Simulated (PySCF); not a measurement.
These compounds are isomers of formula C$_{3}$H$_{5}$N$_{3}$.

A. SMILES Cc1cnn[nH]1
B. SMILES Cn1cncn1
C. `c1c(N)c[nH]n1`

Spectrum 1. ¹H NMR (400 MHz, computed): δ 7.82 (s, 1H), 7.69 (s, 1H), 3.75 (s, 3H). ¹³C{¹H} NMR (computed): δ 157.0 (CH), 146.9 (CH), 35.9 (CH3).

Spectrum 2. ¹H NMR (400 MHz, computed): δ 10.27 (br s, 1H), 7.42 (q, J = 1.1 Hz, 1H), 2.38 (d, J = 1.1 Hz, 3H). ¹³C{¹H} NMR (computed): δ 135.6 (CH), 134.0 (C), 9.2 (CH3).

Spectrum 3. ¹H NMR (400 MHz, computed): δ 8.46 (br s, 1H), 7.05 (s, 1H), 6.85 (s, 1H), 2.33 (br s, 2H). ¹³C{¹H} NMR (computed): δ 136.4 (C), 131.1 (CH), 113.2 (CH).

- σ from GIAO-PBE0/pcSseg-1
- geometry: PBE0-D3(BJ)/def2-SVP
- spin–spin couplings from B3LYP/pcJ-1 (spin–dipole term left out of most H,H and C,H couplings)
- run in PySCF 2.14
- one averaged value for each set of equivalent atoms, gas phase, single conformer, no relativistic terms

δ = σ(ref) − σ, references computed at the same level: ¹H (σ = 31.27 ppm), ¹³C (σ = 184.41 ppm) vs TMS. Multiplet labels drop J under 1 Hz and among equivalent protons, and merge close values. Unscaled 3J(H,H) run several per cent high. Shifts are as computed. Against solution values, carbons near 30 ppm lie about +2 ppm off and those near 130 ppm about +5 ppm. Of 1309 compounds with measured shifts, 239 miss one by over three times the rms of a fit or turn the order of signals round; such compounds aren't used in these exercises. OH and NH positions are gas-phase values without hydrogen bonding to other molecules.

Problem. Match each spectrum to its structure.

Solution. 1–B, 2–A, 3–C.

- Spectrum 1 (B): 3 ¹³C signals; δC 35.9 is a methyl carbon bonded to N; δH 7.82 is the hydrogen on an aromatic CH between two ring heteroatoms.
- Spectrum 2 (A): 3 ¹³C signals; δC 9.2 is a methyl carbon on an aromatic ring; δH 10.27 is the hydrogen on a pyrrole-type ring nitrogen.
- Spectrum 3 (C): 3 ¹³C signals; δC 136.4 is an aromatic carbon bearing nitrogen; δC 113.2 is an aromatic CH next to a ring nitrogen.

Wall time of the runs with 11 atoms in the input: PBE0/pcSseg-1 NMR shielding (3 runs), 9.2 to 14 s each; B3LYP/pcJ-1 indirect spin-spin coupling (3 runs), 30 to 33 s each. They ran on one thread of Arm Neoverse V1 (where recorded). The times give a sense of scale, and aren't a controlled comparison. Some hosts were shared with other jobs.
